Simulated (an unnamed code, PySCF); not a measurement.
Molecule: sum formula Si₂H₄Cl₂, net charge 0, singlet state. 
Coordinates optimised at B3LYP-D3(BJ)/def2-TZVP (unnamed code):
```
Si
H 1 1.4783
H 1 1.4783 2 109.70
Cl 1 2.0766 2 108.35 3 -118.08
Si 1 2.3407 2 111.39 3 123.79
H 5 1.4783 1 111.39 2 57.59
H 5 1.4783 6 109.70 1 -123.79
Cl 5 2.0766 6 108.35 7 -118.08
```
Charge 0, spin multiplicity 1.


Quantity: enthalpy of formation at 298 K (from the atomisation energy, B3LYP-D3(BJ)/def2-TZVP harmonic zero-point and thermal terms from PySCF, and the atoms' enthalpies of formation in the G2/97 table, which holds older values for B and Si; no spin-orbit terms, and no core term in the frozen-core levels), in kJ/mol. Valence correlation only, unless marked. Open shells are spin-unrestricted. No spin-orbit coupling. No relativistic terms. The coupled-cluster limit lacks core correlation, which all-electron functionals hold. Basis-set limits of correlation are two-point, X^-3; Hartree-Fock from the larger set.

```
level                         program  enthalpy of formation at 298 K (kJ/mol)
---------------------  --------------  ---------------------------------------
HF/cc-pV(T+d)Z                unnamed                                    277.1
PBE-D3(BJ)/def2-TZVPD  unnamed + dftd3                                   -261.2
```

Problem. Predict the CCSD(T)/CBS(aug-cc-pV(T+d)Z,aug-cc-pV(Q+d)Z) result (unnamed code).

Solution. -293.0 kJ/mol, so PBE-D3(BJ)/def2-TZVPD differs from it by 31.8 kJ/mol.
